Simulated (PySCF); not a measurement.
SMILES [H]/N=C/C=C/SC, C4H7NS

Cartesian coordinates in Å; atom numbers follow the order of the lines, from 1:
```xyz
13

C     2.7220    0.3207   -0.4726
S     1.6584   -0.7494    0.5447
C     0.1016   -0.2230   -0.0012
C    -1.0659   -0.7061    0.4452
C    -2.3266   -0.2166   -0.0610
N    -2.3785    0.6845   -0.9503
H     2.5326    0.1235   -1.5235
H     2.5231    1.3607   -0.2320
H     3.7492    0.0713   -0.2266
H     0.1041    0.5490   -0.7550
H    -1.0948   -1.4787    1.1989
H    -3.2123   -0.6892    0.3875
H    -3.3174    0.9537   -1.2331
```

Theory: quadratic response wB97X-D/def2-SVPD first hyperpolarisability, Taylor convention, gas phase (PySCF 2.14.0). Geometry: GFN2-xTB.

(1) Give the tensor of the static β(0;0,0) in the axes of these coordinates.

Results:

(1) In au, Taylor convention; rows are the first index (the induced dipole):
```tsv
	xx	yy	zz	xy	xz	yz
x	+717.9	-8.0	-2.0	-123.1	+137.6	-36.3
y	-123.1	+68.2	+12.9	-8.0	-36.3	-13.4
z	+137.6	-13.4	-68.0	-36.3	-2.0	+12.9
```
Norm of βᵢ = ⅓ Σⱼ (βᵢⱼⱼ + βⱼᵢⱼ + βⱼⱼᵢ): 711.4 au, hyper-Rayleigh value 314.9 au.

The PySCF run behind this (13 atoms in its input) took 26 s of wall time on one thread of Arm Neoverse V1, with a peak memory of 0.63 GiB. The host was shared, so the time is rough.
